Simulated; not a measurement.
C3H5FO can be A, `OC1(F)CC1`, or B, `C=CC(O)F`.

Calculated with an electronic-structure code (gas phase, PBE0-D4/def2-TZVP geometries, no zero-point term in ΔE). CCSD(T)/CBS is the MP2 limit (def2-TZVPP, def2-QZVPP) plus CCSD(T) − MP2 in def2-TZVPP, frozen cores. DFT in def2-TZVPP. B3LYP here is the variant with VWN-RPA as its local correlation; programs differ in this. Each species was taken in one conformer, which may not be the lowest.

A:

Z-matrix (Å, degrees):
```
C
F 1 1.368
C 1 1.470 2 117.0
O 1 1.361 2 112.0 3 142.2
C 1 1.481 2 116.1 3 -70.7
H 3 1.082 1 117.4 2 145.5
H 3 1.082 1 117.3 2 -0.0
H 4 0.963 1 108.6 2 72.6
H 5 1.083 1 117.8 2 -144.8
H 5 1.082 1 117.7 2 1.9
```

B:

```xyz
10

C     1.1119    0.8753    0.3732
C     0.1852   -0.0006    0.7274
C    -0.9273   -0.4468   -0.1701
O    -0.7267   -0.2028   -1.5021
F    -1.1035   -1.8104    0.0441
H     1.8972    1.1715    1.0578
H     1.1079    1.3392   -0.6076
H     0.1768   -0.4408    1.7198
H    -1.8777    0.0285    0.0937
H     0.1560   -0.5130   -1.7360
```

Which is lower in electronic energy at CCSD(T)/CBS, and by how much? (Estimate.)

The calculation gave: B, by 39.1 kJ/mol.

Give E(B) − E(A) in kJ/mol with B3LYP-D4, CCSD/def2-TZVPP, MP2/def2-TZVPP, PBE0-D4, B3LYP, HF/def2-TZVPP, r2SCAN-D4. (Estimate.)

Computed: B3LYP-D4 -41.3, CCSD/def2-TZVPP -36.7, MP2/def2-TZVPP -28.9, PBE0-D4 -18.3, B3LYP -40.8, HF/def2-TZVPP -47.0, r2SCAN-D4 -25.9. None reverses the order clearly.

Largest T1 diagnostic: 0.012.

In def2-TZVPP, CCSD(T) changes the Hartree–Fock value by +8.7 kJ/mol (the triples alone add −1.5 kJ/mol) and MP2 changes it by +18.1 kJ/mol. From PBE to PBE0 (25 % exact exchange), in def2-TZVPP and without D4, E(B) − E(A) moves by +5.9 kJ/mol.

Wall times of runs on species here (10 atoms): PBE0-D4/def2-TZVPP single point (2 runs), 1.6 s each; B3LYP-D4/def2-TZVPP single point (2 runs), 2.4 to 2.7 s each; r2SCAN-D4/def2-TZVPP single point (2 runs), 2.8 to 3.2 s each; MP2/def2-QZVPP single point (2 runs), 13 to 14 s each; PBE0-D4/def2-TZVP relaxation (2 runs), 13 to 18 s each; CCSD(T)/def2-TZVPP single point (2 runs), 75 to 85 s each. They ran on 4 threads of Arm Neoverse V2. The hosts were shared, so the times are rough. The program was a development build.
